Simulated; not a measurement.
# Nudged elastic band run: BH₃N

The input (input.yaml):

```yaml
crystal:
  periodic: [false, false, false]
  atoms:
    - { symbol: B, position_ang: [-0.309547, -0.370974, -0.091865] }
    - { symbol: "N", position_ang: [0.522008, 0.6629, -0.021302] }
    - { symbol: H, position_ang: [-0.362638, -1.138376, 0.842686] }
    - { symbol: H, position_ang: [-1.00154, -0.554222, -1.059247] }
    - { symbol: H, position_ang: [1.201517, 1.326872, 0.288227] }
magnetization:
  spin_polarized: true
  initial_magnetization: 1
basis:
  gaussian: { orbitals: def2-TZVP }
hamiltonian:
  xc: pbe0
  dispersion: d4
neb:
  order_check: false
  images: 9
  f_tol: 0.03
  max_iterations: 60
  final_atoms:
    - { symbol: B, position_ang: [-0.4118147, -0.78841056, 0.28720077] }
    - { symbol: "N", position_ang: [0.04810519, 0.31722566, -0.38575796] }
    - { symbol: H, position_ang: [-0.05352777, -1.13115582, 1.37480757] }
    - { symbol: H, position_ang: [-0.27592229, 0.57741654, -1.30284392] }
    - { symbol: H, position_ang: [0.74295957, 0.95112419, -0.01490746] }
  initial_path:
    images:
      - { positions_ang: [[-0.309547, -0.370974, -0.091865], [0.522008, 0.6629, -0.021302], [-0.362638, -1.138376, 0.842686], [-1.00154, -0.554222, -1.059247], [1.201517, 1.326872, 0.288227]] }
      - { positions_ang: [[-0.33995746, -0.39874846, -0.04314558], [0.51716327, 0.62532713, -0.11042391], [-0.33394514, -1.14373997, 0.88629291], [-0.91866847, -0.44180308, -1.0585966], [1.1252078, 1.28516438, 0.28437217]] }
      - { positions_ang: [[-0.37036792, -0.42652292, 0.00557385], [0.51231853, 0.58775425, -0.19954581], [-0.30525228, -1.14910394, 0.92989981], [-0.83579693, -0.32938415, -1.05794619], [1.04889859, 1.24345676, 0.28051735]] }
      - { positions_ang: [[-0.40077837, -0.45429738, 0.05429327], [0.5074738, 0.55018138, -0.28866772], [-0.27655941, -1.15446791, 0.97350672], [-0.7529254, -0.21696523, -1.05729579], [0.97258939, 1.20174914, 0.27666252]] }
      - { positions_ang: [[-0.43118883, -0.48207185, 0.10301269], [0.50262907, 0.5126085, -0.37778963], [-0.24786655, -1.15983188, 1.01711362], [-0.67005387, -0.10454631, -1.05664539], [0.89628019, 1.16004153, 0.2728077]] }
      - { positions_ang: [[-0.46159929, -0.50984631, 0.15173212], [0.49778433, 0.47503563, -0.46691153], [-0.21917369, -1.16519585, 1.06072053], [-0.58718234, 0.00787262, -1.05599499], [0.81997098, 1.11833391, 0.26895287]] }
      - { positions_ang: [[-0.45164237, -0.56555916, 0.17882585], [0.4078485, 0.44347363, -0.45068082], [-0.18604451, -1.15838784, 1.12353794], [-0.52493033, 0.1217814, -1.10536477], [0.8045687, 1.08489196, 0.21218081]] }
      - { positions_ang: [[-0.44168545, -0.62127201, 0.20591958], [0.31791268, 0.41191164, -0.43445011], [-0.15291532, -1.15157984, 1.18635535], [-0.46267832, 0.23569019, -1.15473456], [0.78916642, 1.05145002, 0.15540874]] }
      - { positions_ang: [[-0.43172854, -0.67698486, 0.23301331], [0.22797685, 0.38034965, -0.41821939], [-0.11978614, -1.14477183, 1.24917276], [-0.40042631, 0.34959897, -1.20410435], [0.77376413, 1.01800807, 0.09863667]] }
      - { positions_ang: [[-0.42177162, -0.73269771, 0.26010704], [0.13804102, 0.34878765, -0.40198868], [-0.08665695, -1.13796383, 1.31199017], [-0.3381743, 0.46350776, -1.25347413], [0.75836185, 0.98456613, 0.04186461]] }
      - { positions_ang: [[-0.4118147, -0.78841056, 0.28720077], [0.04810519, 0.31722566, -0.38575796], [-0.05352777, -1.13115582, 1.37480757], [-0.27592229, 0.57741654, -1.30284392], [0.74295957, 0.95112419, -0.01490746]] }
```

Launched with:

```bash
$ dft run input.yaml --threads 2 --pin off --max-ram 3072MiB --backend cpu --events-out ev --progress --plain --runs-dir out
```

Output, in part (warnings, iteration lines, the closing report on the highest movable image, with atoms numbered from 0):

```
NEB end point (image 0): max|allowed force component| = 3.666e-3 eV/Å (the criterion of neb.relax_end_points is 1.000e-2)
NEB end point (image 10): max|allowed force component| = 1.168e-2 eV/Å (the criterion of neb.relax_end_points is 1.000e-2)
NEB iter   1: max|band force component| = 4.034e0 eV/Å  barrier→ = 2.6267 eV  barrier← = 3.0536 eV  Δτ_max = 0.1891 Å  (331 SCF iters)
NEB iter   2: max|band force component| = 2.538e0 eV/Å  barrier→ = 1.7865 eV  barrier← = 2.2134 eV  Δτ_max = 0.1890 Å  (321 SCF iters)
NEB iter   3: max|band force component| = 1.363e0 eV/Å  barrier→ = 1.4342 eV  barrier← = 1.8611 eV  Δτ_max = 0.0781 Å  (330 SCF iters)
NEB iter   4: max|band force component| = 1.151e0 eV/Å  barrier→ = 1.4478 eV  barrier← = 1.8747 eV  CI = image 5  Δτ_max = 0.0882 Å  (305 SCF iters)
NEB iter   5: max|band force component| = 9.348e-1 eV/Å  barrier→ = 1.5623 eV  barrier← = 1.9892 eV  CI = image 5  Δτ_max = 0.0511 Å  (308 SCF iters)
NEB iter   6: max|band force component| = 3.368e-1 eV/Å  barrier→ = 1.5565 eV  barrier← = 1.9834 eV  CI = image 5  Δτ_max = 0.1957 Å  (301 SCF iters)
NEB iter   7: max|band force component| = 3.213e-1 eV/Å  barrier→ = 1.5514 eV  barrier← = 1.9783 eV  CI = image 5  Δτ_max = 0.0889 Å  (305 SCF iters)
NEB iter   8: max|band force component| = 2.298e-1 eV/Å  barrier→ = 1.5484 eV  barrier← = 1.9753 eV  CI = image 5  Δτ_max = 0.0641 Å  (303 SCF iters)
NEB iter   9: max|band force component| = 5.211e-1 eV/Å  barrier→ = 1.5473 eV  barrier← = 1.9741 eV  CI = image 5  Δτ_max = 0.0316 Å  (304 SCF iters)
NEB iter  10: max|band force component| = 1.862e-1 eV/Å  barrier→ = 1.5468 eV  barrier← = 1.9737 eV  CI = image 5  Δτ_max = 0.0632 Å  (297 SCF iters)
NEB iter  11: max|band force component| = 2.222e-1 eV/Å  barrier→ = 1.5466 eV  barrier← = 1.9735 eV  CI = image 5  Δτ_max = 0.0316 Å  (299 SCF iters)
NEB iter  12: max|band force component| = 1.162e-1 eV/Å  barrier→ = 1.5464 eV  barrier← = 1.9733 eV  CI = image 5  Δτ_max = 0.0315 Å  (302 SCF iters)
NEB iter  13: max|band force component| = 2.450e-1 eV/Å  barrier→ = 1.5464 eV  barrier← = 1.9733 eV  CI = image 5  Δτ_max = 0.0158 Å  (296 SCF iters)
NEB iter  14: max|band force component| = 5.864e-2 eV/Å  barrier→ = 1.5463 eV  barrier← = 1.9732 eV  CI = image 5  Δτ_max = 0.0314 Å  (273 SCF iters)
NEB iter  15: max|band force component| = 4.278e-2 eV/Å  barrier→ = 1.5463 eV  barrier← = 1.9732 eV  CI = image 5  Δτ_max = 0.0170 Å  (268 SCF iters)
NEB iter  16: max|band force component| = 2.259e-2 eV/Å  barrier→ = 1.5463 eV  barrier← = 1.9732 eV  CI = image 5  Δτ_max = 0.0000 Å  (525 SCF iters)
Total energy: -2210.10606705 eV, -81.2198999005 hartree
Atom 0 at    -0.248609    -0.598678     0.149854 Å, force     0.000247     0.000300    -0.000807 eV/Å
Atom 1 at     0.415531     0.475185    -0.268469 Å, force    -0.002138     0.000186     0.002591 eV/Å
Atom 2 at    -0.424573    -1.359473     1.051937 Å, force     0.000227    -0.000155    -0.000091 eV/Å
Atom 3 at    -0.582919     0.079150    -0.973778 Å, force     0.000807     0.000030    -0.000172 eV/Å
Atom 4 at     0.890370     1.330016    -0.001044 Å, force     0.000856    -0.000360    -0.001520 eV/Å
Dipole moment:     0.052015     0.220293     0.081461 e Å
```

The forces met the threshold. A vibrational analysis at the climbing image gives one clearly imaginary mode, 1785i cm⁻¹: a first-order saddle point.

Final band (atoms are numbered from 1 in the order of the input):

```tsv
image	path coordinate (Å)	energy (kJ/mol)	B1–H4 (Å)	N2–H4 (Å)
0	0.00	0.0	1.20	2.21
1	0.30	0.4	1.21	2.20
2	0.60	0.3	1.21	2.17
3	0.90	20.6	1.22	1.93
4	1.20	90.9	1.26	1.62
5	1.50	149.2	1.35	1.28
6	1.73	103.8	1.50	1.09
7	1.96	36.4	1.70	1.02
8	2.20	-10.1	1.88	1.00
9	2.43	-34.0	2.02	1.00
10	2.66	-41.2	2.10	1.01
```

Time of the run: 110 s on 2 threads of AMD EPYC 7R13 Processor (Zen 3), with other jobs on the host, peak memory 0.16 GiB.
